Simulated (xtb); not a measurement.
**GFN2-xTB run of [C3H5]− (SMILES C=C[CH2-])**

Aim: the vertical singlet–triplet gap of [C3H5]− at GFN2-xTB, from 2 runs. 

The results are computed with xtb 6.7.1.

## Step 1: The structure to begin with

The species is [C3H5]− (8 atoms), meant as a singlet with charge -1. SMILES: `C=C[CH2-]`. Geometry: relaxed at GFN2-xTB. This is one conformer, not always the lowest.

Bond lengths: C1–C2 1.373 Å, C2–C3 1.374 Å, C1–H4 1.084 Å, C1–H5 1.085 Å, C2–H6 1.100 Å, C3–H7 1.084 Å, C3–H8 1.085 Å. Angles: C1–C2–C3 129.8°, C1–C2–H6 115.1°, C3–C2–H6 115.1°, C2–C1–H4 122.0°, C2–C1–H5 121.9°, C2–C3–H7 122.0°, C2–C3–H8 121.9°, H4–C1–H5 116.1°, H7–C3–H8 116.1°.

## Step 2: Energy and forces at GFN2-xTB

The input, .CHRG:

```
-1
```

The input, .UHF:

```
0
```

The input, struc.tmol:

```
$coord
     -0.836997495119      1.838401163081     -1.239773721322  c
      0.443783283107      0.415928720030      0.513211820926  c
      0.501533313476     -2.158879816556      0.840569077495  c
     -2.038183008976      0.985756735650     -2.662964260300  h
     -0.696307385141      3.883443877890     -1.287262538834  h
      1.601580685143      1.501614173150      1.854085889915  h
     -0.572227967798     -3.429890710718     -0.353473271611  h
      1.596818575309     -3.036374142526      2.335607003731  h
$end
```

On the command line:

```bash
$ xtb struc.tmol --gfn 2 --grad > xtb.out
```

Standard output:

```text
* xtb version 6.7.1
[...]
          :  # basis functions                  17          :
[...]
          :  # electrons                        18          :
[...]
          :  Hamiltonian                  GFN2-xTB          :
[...]
          :  net charge                         -1          :
          :  unpaired electrons                  0          :
[...]
   *** convergence criteria satisfied after 10 iterations ***
[...]
         ::                     SUMMARY                     ::
         :::::::::::::::::::::::::::::::::::::::::::::::::::::
         :: total energy              -9.050168637570 Eh    ::
         :: gradient norm              0.000620889032 Eh/a0 ::
         :: HOMO-LUMO gap              3.991094864119 eV    ::
         ::.................................................::
         :: SCC energy                -9.210437785283 Eh    ::
         :: -> isotropic ES            0.135844771128 Eh    ::
         :: -> anisotropic ES          0.018405438973 Eh    ::
         :: -> anisotropic XC          0.006053978020 Eh    ::
         :: -> dispersion             -0.004209347622 Eh    ::
         :: repulsion energy           0.160269147713 Eh    ::
         :: add. restraining           0.000000000000 Eh    ::
         :: total charge              -1.000000000000 e     ::
         :::::::::::::::::::::::::::::::::::::::::::::::::::::
[...]
         9        2.0000           -0.0380740              -1.0360 (HOMO)
        10                          0.1085960               2.9550 (LUMO)
[...]
     #   Z          covCN         q      C6AA      α(0)
     1   6          2.836    -0.223    33.954     9.549
     2   6          2.884    -0.043    29.059     8.838
     3   6          2.836    -0.223    33.959     9.550
     4   1          0.925    -0.099     5.523     3.675
     5   1          0.925    -0.111     5.945     3.813
     6   1          0.923    -0.092     5.294     3.598
     7   1          0.925    -0.099     5.522     3.675
     8   1          0.925    -0.111     5.947     3.814
[...]
     #   Z sym  total        # sym  WBO       # sym  WBO       # sym  WBO
 ---------------------------------------------------------------------------
     1   6      3.753 --     2      1.504     4      0.974     5      0.973
                             3      0.290
     2   6      3.974 --     1      1.504     3      1.504     6      0.961
     3   6      3.753 --     2      1.504     7      0.974     8      0.973
                             1      0.290
     4   1      0.990 --     1      0.974
     5   1      0.988 --     1      0.973
     6   1      0.992 --     2      0.961
     7   1      0.990 --     3      0.974
     8   1      0.988 --     3      0.973
 ---------------------------------------------------------------------------
[...]
molecular dipole:
                 x           y           z       tot (Debye)
 q only:        0.067       0.064       0.078
   full:        0.084       0.084       0.106       0.404
molecular quadrupole (traceless):
[...]
          | TOTAL ENERGY               -9.050168637570 Eh   |
          | GRADIENT NORM               0.000620889032 Eh/α |
          | HOMO-LUMO GAP               3.991094864119 eV   |
           -------------------------------------------------
[...]
```

Standard error:

```text
normal termination of xtb
```

Run time: 0.027 s. Hardware: 1 thread of Arm Neoverse V1, shared host.

## Step 3: The triplet, same level

The input, struc.xyz:

```xyz
8
start
C     -0.44292     0.97284    -0.65606
C      0.23484     0.22010     0.27158
C      0.26540    -1.14243     0.44481
H     -1.07856     0.52164    -1.40918
H     -0.36847     2.05503    -0.68119
H      0.84752     0.79462     0.98114
H     -0.30281    -1.81502    -0.18705
H      0.84500    -1.60678     1.23595
```

On the command line:

```bash
$ xtb struc.xyz --grad --gfn2 --chrg -1 -u 2 -P 1 > xtb.out
```

Standard output:

```text
* xtb version 6.7.1
[...]
          :  # basis functions                  17          :
[...]
          :  # electrons                        18          :
[...]
          :  Hamiltonian                  GFN2-xTB          :
[...]
          :  net charge                         -1          :
          :  unpaired electrons                  2          :
[...]
   *** convergence criteria satisfied after 10 iterations ***
[...]
         ::                     SUMMARY                     ::
         :::::::::::::::::::::::::::::::::::::::::::::::::::::
         :: total energy              -8.890131648464 Eh    ::
         :: gradient norm              0.179872848516 Eh/a0 ::
         :: HOMO-LUMO gap              6.226209355064 eV    ::
         ::.................................................::
         :: SCC energy                -9.050400796181 Eh    ::
         :: -> isotropic ES            0.136018951519 Eh    ::
         :: -> anisotropic ES          0.016146952633 Eh    ::
         :: -> anisotropic XC          0.005613663280 Eh    ::
         :: -> dispersion             -0.004231485899 Eh    ::
         :: repulsion energy           0.160269147716 Eh    ::
         :: add. restraining           0.000000000000 Eh    ::
         :: total charge              -1.000000000000 e     ::
         :::::::::::::::::::::::::::::::::::::::::::::::::::::
[...]
        10        1.0000            0.1244806               3.3873 (HOMO)
        11                          0.3532896               9.6135 (LUMO)
[...]
     #   Z          covCN         q      C6AA      α(0)
     1   6          2.836    -0.153    31.937     9.261
     2   6          2.884    -0.179    32.667     9.370
     3   6          2.836    -0.153    31.938     9.261
     4   1          0.925    -0.094     5.367     3.623
     5   1          0.925    -0.101     5.596     3.699
     6   1          0.923    -0.125     6.519     3.993
     7   1          0.925    -0.094     5.363     3.622
     8   1          0.925    -0.101     5.596     3.699
[...]
     #   Z sym  total        # sym  WBO       # sym  WBO       # sym  WBO
 ---------------------------------------------------------------------------
     1   6      3.380 --     2      1.249     5      0.975     4      0.974
                             3      0.170
     2   6      3.456 --     1      1.249     3      1.248     6      0.953
     3   6      3.380 --     2      1.248     8      0.975     7      0.974
                             1      0.170
     4   1      0.991 --     1      0.974
     5   1      0.990 --     1      0.975
     6   1      0.984 --     2      0.953
     7   1      0.991 --     3      0.974
     8   1      0.990 --     3      0.975
 ---------------------------------------------------------------------------
[...]
molecular dipole:
                 x           y           z       tot (Debye)
 q only:       -0.073      -0.068      -0.083
   full:       -0.098      -0.088      -0.106       0.429
molecular quadrupole (traceless):
[...]
          | TOTAL ENERGY               -8.890131648464 Eh   |
          | GRADIENT NORM               0.179872848516 Eh/α |
          | HOMO-LUMO GAP               6.226209355064 eV   |
           -------------------------------------------------
[...]
```

Standard error:

```text
normal termination of xtb
```

It took 0.032 s on 1 thread of Arm Neoverse V1, shared host.

## Step 4: Results

Level: GFN2-xTB.

| quantity | value |
| --- | --- |
| singlet: total energy | -9.05017 Eh |
| singlet: HOMO energy | -1.04 eV |
| singlet: LUMO energy | 2.96 eV |
| singlet: HOMO–LUMO gap | 3.99 eV |
| singlet: dispersion energy | -11.05 kJ/mol |
| singlet: largest force on an atom | 0.022 eV/Å |
| singlet: mean polarisability (D4 model) | 46.5 bohr³ |
| triplet: total energy | -8.89013 Eh |
| triplet: HOMO energy (partly filled) | 3.39 eV |
| triplet: LUMO energy | 9.61 eV |
| triplet: dispersion energy | -11.11 kJ/mol |
| triplet: largest force on an atom | 5.438 eV/Å |
| triplet: mean polarisability (D4 model) | 46.5 bohr³ |
| vertical energy of the triplet above the singlet | 4.355 eV |

What this shows: The method runs without spin polarisation, so open shells lack the exchange term that lowers high spin: such gaps come out too high and can have the wrong sign. At this shape the triplet lies 4.35 eV (420 kJ/mol) above the singlet. For an anion a state so high probably lies above electron detachment. Mulliken charges (singlet) run from -0.22 on C3 to -0.04 on C2. The HOMO (triplet) lies at positive energy, 3.39 eV: the electron is unbound at this level or held by a compact basis; values depend on the basis.
